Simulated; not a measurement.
Nudged elastic band run: H$_{7}$NSi

Input:

```yaml
crystal:
  periodic: [false, false, false]
  atoms:
    - { symbol: Si, position_ang: [0.414307, 0.039856, -0.129319] }
    - { symbol: H, position_ang: [0.571351, -0.118191, 1.351431] }
    - { symbol: H, position_ang: [1.771922, 0.079409, -0.766591] }
    - { symbol: H, position_ang: [-0.304554, 1.318431, -0.431153] }
    - { symbol: H, position_ang: [-0.353373, -1.119026, -0.686264] }
    - { symbol: "N", position_ang: [-2.802492, -0.058898, 1.410038] }
    - { symbol: H, position_ang: [-2.728986, -0.690922, 0.604234] }
    - { symbol: H, position_ang: [-2.560115, 0.874356, 1.057815] }
    - { symbol: H, position_ang: [-2.040761, -0.325015, 2.045108] }
basis:
  gaussian: { orbitals: "6-31G*" }
hamiltonian:
  xc: pbe
  dispersion: d4
neb:
  order_check: false
  images: 7
  f_tol: 0.05
  max_iterations: 60
  final_atoms:
    - { symbol: Si, position_ang: [-0.49052738, 0.14364415, -0.6844683] }
    - { symbol: H, position_ang: [-0.41498675, -0.39721279, 3.45262742] }
    - { symbol: H, position_ang: [0.8373221, -0.08093501, 0.00053942] }
    - { symbol: H, position_ang: [-0.44692507, 1.51178689, -1.29705324] }
    - { symbol: H, position_ang: [-0.61640576, -0.90092128, -1.75316437] }
    - { symbol: "N", position_ang: [-1.93453066, 0.06445929, 0.29829614] }
    - { symbol: H, position_ang: [-2.19309291, -0.83576834, 0.70429319] }
    - { symbol: H, position_ang: [-2.09239356, 0.80786976, 0.97970844] }
    - { symbol: H, position_ang: [-0.68116103, -0.31292268, 2.75452031] }
  initial_path:
    images:
      - { positions_ang: [[0.414307, 0.039856, -0.129319], [0.571351, -0.118191, 1.351431], [1.771922, 0.079409, -0.766591], [-0.304554, 1.318431, -0.431153], [-0.353373, -1.119026, -0.686264], [-2.802492, -0.058898, 1.410038], [-2.728986, -0.690922, 0.604234], [-2.560115, 0.874356, 1.057815], [-2.040761, -0.325015, 2.045108]] }
      - { positions_ang: [[0.31098355, 0.03352392, -0.09647792], [0.42783652, -0.10017434, 1.4663295], [1.67364304, 0.06646707, -0.69523221], [-0.39916906, 1.2946071, -0.43469301], [-0.43711834, -1.12884951, -0.64599055], [-2.60490687, -0.04498066, 1.22407525], [-2.7298918, -0.66619848, 0.49277291], [-2.49468024, 0.79994059, 1.1698625], [-1.7793978, -0.25433569, 1.97465255]] }
      - { positions_ang: [[0.20766011, 0.02719184, -0.06363685], [0.28432204, -0.08215768, 1.58122799], [1.57536407, 0.05352514, -0.62387342], [-0.49378412, 1.27078321, -0.43823302], [-0.52086369, -1.13867303, -0.60571711], [-2.40732173, -0.03106332, 1.03811249], [-2.73079761, -0.64147497, 0.38131182], [-2.42924548, 0.72552519, 1.28191], [-1.5180346, -0.18365638, 1.90419709]] }
      - { positions_ang: [[0.10433666, 0.02085976, -0.03079577], [0.14080756, -0.06414103, 1.69612649], [1.47708511, 0.04058322, -0.55251463], [-0.58839918, 1.24695931, -0.44177302], [-0.60460903, -1.14849654, -0.56544366], [-2.2097366, -0.01714599, 0.85214974], [-2.73170341, -0.61675145, 0.26985073], [-2.36381072, 0.65110978, 1.3939575], [-1.2566714, -0.11297706, 1.83374164]] }
      - { positions_ang: [[0.00101322, 0.01452768, 0.0020453], [-0.00270692, -0.04612437, 1.81102499], [1.37880615, 0.02764129, -0.48115584], [-0.68301424, 1.22313541, -0.44531303], [-0.68835438, -1.15832006, -0.52517021], [-2.01215147, -0.00322865, 0.66618698], [-2.73260922, -0.59202793, 0.15838963], [-2.29837595, 0.57669438, 1.506005], [-0.9953082, -0.04229775, 1.76328619]] }
      - { positions_ang: [[-0.12187193, 0.0468068, -0.1695831], [-0.10577688, -0.13389647, 2.22142559], [1.24343514, 0.00049721, -0.36073203], [-0.62399194, 1.29529828, -0.65824808], [-0.67036722, -1.09397036, -0.83216875], [-1.99274626, 0.01369334, 0.57421427], [-2.59773014, -0.65296303, 0.29486552], [-2.24688035, 0.63448822, 1.37443086], [-0.9167714, -0.10995398, 2.01109472]] }
      - { positions_ang: [[-0.24475708, 0.07908591, -0.3412115], [-0.20884683, -0.22166858, 2.6318262], [1.10806412, -0.02664686, -0.24030821], [-0.56496965, 1.36746115, -0.87118314], [-0.65238007, -1.02962067, -1.13916729], [-1.97334106, 0.03061532, 0.48224156], [-2.46285106, -0.71389813, 0.43134141], [-2.19538475, 0.69228207, 1.24285672], [-0.83823461, -0.17761022, 2.25890325]] }
      - { positions_ang: [[-0.36764223, 0.11136503, -0.5128399], [-0.31191679, -0.30944069, 3.04222681], [0.97269311, -0.05379094, -0.1198844], [-0.50594736, 1.43962402, -1.08411819], [-0.63439291, -0.96527097, -1.44616583], [-1.95393586, 0.04753731, 0.39026885], [-2.32797198, -0.77483323, 0.5678173], [-2.14388916, 0.75007592, 1.11128258], [-0.75969782, -0.24526645, 2.50671178]] }
      - { positions_ang: [[-0.49052738, 0.14364415, -0.6844683], [-0.41498675, -0.39721279, 3.45262742], [0.8373221, -0.08093501, 0.00053942], [-0.44692507, 1.51178689, -1.29705324], [-0.61640576, -0.90092128, -1.75316437], [-1.93453066, 0.06445929, 0.29829614], [-2.19309291, -0.83576834, 0.70429319], [-2.09239356, 0.80786976, 0.97970844], [-0.68116103, -0.31292268, 2.75452031]] }
```

Launched with:

```bash
$ dft run input.yaml --threads 1 --pin off --max-ram 2048MiB --backend cpu --events-out ev --progress --plain --runs-dir out
```

Output, in part (warnings, iteration lines, the closing report on the highest movable image, with atoms numbered from 0):

```
NEB end point (image 0): max|allowed force component| = 8.620e-3 eV/Å (the criterion of neb.relax_end_points is 1.000e-2)
NEB end point (image 8): max|allowed force component| = 8.767e-3 eV/Å (the criterion of neb.relax_end_points is 1.000e-2)
NEB iter   1: max|band force component| = 2.023e1 eV/Å  barrier→ = 4.4485 eV  barrier← = 4.5270 eV  Δτ_max = 0.2000 Å  (202 SCF iters)
NEB iter   2: max|band force component| = 5.807e0 eV/Å  barrier→ = 2.9938 eV  barrier← = 3.0723 eV  Δτ_max = 0.2000 Å  (172 SCF iters)
NEB iter   3: max|band force component| = 3.170e0 eV/Å  barrier→ = 2.2504 eV  barrier← = 2.3289 eV  Δτ_max = 0.2000 Å  (169 SCF iters)
NEB iter   4: max|band force component| = 2.043e0 eV/Å  barrier→ = 2.0342 eV  barrier← = 2.1126 eV  Δτ_max = 0.1992 Å  (164 SCF iters)
NEB iter   5: max|band force component| = 9.351e-1 eV/Å  barrier→ = 1.9964 eV  barrier← = 2.0749 eV  Δτ_max = 0.2000 Å  (163 SCF iters)
NEB iter   6: max|band force component| = 2.693e0 eV/Å  barrier→ = 2.0600 eV  barrier← = 2.1385 eV  Δτ_max = 0.0997 Å  (158 SCF iters)
NEB iter   7: max|band force component| = 8.227e-1 eV/Å  barrier→ = 1.9579 eV  barrier← = 2.0364 eV  Δτ_max = 0.2000 Å  (147 SCF iters)
NEB iter   8: max|band force component| = 1.152e0 eV/Å  barrier→ = 1.7757 eV  barrier← = 1.8542 eV  Δτ_max = 0.1003 Å  (154 SCF iters)
NEB iter   9: max|band force component| = 7.937e-1 eV/Å  barrier→ = 1.6507 eV  barrier← = 1.7291 eV  CI = image 4  Δτ_max = 0.1993 Å  (150 SCF iters)
NEB iter  10: max|band force component| = 8.321e-1 eV/Å  barrier→ = 1.9374 eV  barrier← = 2.0158 eV  CI = image 4  Δτ_max = 0.0990 Å  (154 SCF iters)
NEB iter  11: max|band force component| = 5.626e-1 eV/Å  barrier→ = 1.8823 eV  barrier← = 1.9607 eV  CI = image 4  Δτ_max = 0.1988 Å  (146 SCF iters)
NEB iter  12: max|band force component| = 4.625e-1 eV/Å  barrier→ = 1.7883 eV  barrier← = 1.8668 eV  CI = image 4  Δτ_max = 0.2000 Å  (148 SCF iters)
NEB iter  13: max|band force component| = 4.053e-1 eV/Å  barrier→ = 1.7263 eV  barrier← = 1.8047 eV  CI = image 4  Δτ_max = 0.1322 Å  (150 SCF iters)
NEB iter  14: max|band force component| = 2.560e-1 eV/Å  barrier→ = 1.6986 eV  barrier← = 1.7771 eV  CI = image 4  Δτ_max = 0.1989 Å  (148 SCF iters)
NEB iter  15: max|band force component| = 2.222e-1 eV/Å  barrier→ = 1.6974 eV  barrier← = 1.7759 eV  CI = image 4  Δτ_max = 0.0910 Å  (147 SCF iters)
NEB iter  16: max|band force component| = 2.442e-1 eV/Å  barrier→ = 1.6997 eV  barrier← = 1.7782 eV  CI = image 4  Δτ_max = 0.0452 Å  (146 SCF iters)
NEB iter  17: max|band force component| = 1.502e-1 eV/Å  barrier→ = 1.6943 eV  barrier← = 1.7728 eV  CI = image 4  Δτ_max = 0.0456 Å  (146 SCF iters)
NEB iter  18: max|band force component| = 7.618e-2 eV/Å  barrier→ = 1.6943 eV  barrier← = 1.7728 eV  CI = image 4  Δτ_max = 0.0454 Å  (147 SCF iters)
NEB iter  19: max|band force component| = 9.213e-2 eV/Å  barrier→ = 1.6942 eV  barrier← = 1.7726 eV  CI = image 4  Δτ_max = 0.0227 Å  (145 SCF iters)
NEB iter  20: max|band force component| = 5.758e-2 eV/Å  barrier→ = 1.6940 eV  barrier← = 1.7725 eV  CI = image 4  Δτ_max = 0.0227 Å  (137 SCF iters)
NEB iter  21: max|band force component| = 5.622e-2 eV/Å  barrier→ = 1.6939 eV  barrier← = 1.7724 eV  CI = image 4  Δτ_max = 0.0227 Å  (127 SCF iters)
NEB iter  22: max|band force component| = 3.520e-2 eV/Å  barrier→ = 1.6938 eV  barrier← = 1.7723 eV  CI = image 4  Δτ_max = 0.0000 Å  (289 SCF iters)
Total energy: -9472.45861183 eV, -348.1064333216 hartree
Atom 0 at    -0.286596     0.025428    -0.094894 Å, force     0.004145    -0.006748     0.005658 eV/Å
Atom 1 at    -0.003320    -0.923577     1.542430 Å, force    -0.002247     0.002459     0.002564 eV/Å
Atom 2 at     0.915264     0.829580     0.292803 Å, force    -0.003971    -0.001740    -0.002615 eV/Å
Atom 3 at    -0.876482     0.864811    -1.228588 Å, force    -0.001845     0.002902    -0.001039 eV/Å
Atom 4 at    -0.075946    -1.299283    -0.756630 Å, force     0.001484    -0.000066    -0.005139 eV/Å
Atom 5 at    -1.849871     0.163191     1.011475 Å, force     0.004709     0.028024     0.002332 eV/Å
Atom 6 at    -2.722823    -0.224398     0.625689 Å, force    -0.000302    -0.010236    -0.000729 eV/Å
Atom 7 at    -2.036601     1.102872     1.388428 Å, force    -0.006726     0.003833    -0.003449 eV/Å
Atom 8 at    -1.096325    -0.538624     1.674586 Å, force     0.004752    -0.018427     0.002416 eV/Å
Dipole moment:    -0.628759     0.243075     0.102457 e Å
```

The run converged. Beside the main top the profile has a ripple of under 15 meV (maxima at images 4, 7), which may be a very shallow well or noise. A structure lower than the last end lies on the path between it and the top, so the climb from that side starts below the end, which may itself be a saddle point or a shallow side well. Neighbouring images differ by up to 1.7 eV, so the band resolves the path poorly. A vibrational analysis at the climbing image gives one clearly imaginary mode, 1341i cm⁻¹: a first-order saddle point. The orbitals stay closed-shell, which can raise the energy where a bond breaks towards radicals; this wasn't checked here.

Final band (atoms are numbered from 1 in the order of the input):

| image | path coordinate (Å) | energy (kcal/mol) | Si1–H2 (Å) | N6–H9 (Å) | Si1–N6 (Å) |
| --- | --- | --- | --- | --- | --- |
| 0 | 0.00 | 0.0 | 1.50 | 1.03 | 3.57 |
| 1 | 0.95 | 0.4 | 1.50 | 1.03 | 3.46 |
| 2 | 1.90 | 3.3 | 1.50 | 1.02 | 2.61 |
| 3 | 2.85 | 17.6 | 1.56 | 1.03 | 2.26 |
| 4 | 3.80 | 39.1 | 1.91 | 1.22 | 1.92 |
| 5 | 5.07 | 0.3 | 2.98 | 2.18 | 1.75 |
| 6 | 6.35 | -2.3 | 4.07 | 2.57 | 1.75 |
| 7 | 7.63 | -1.7 | 4.07 | 2.87 | 1.75 |
| 8 | 8.90 | -1.8 | 4.17 | 2.78 | 1.75 |

Run time: 3.5 min on 1 thread of Arm Neoverse V1, with other jobs on the host, peak memory 0.094 GiB.
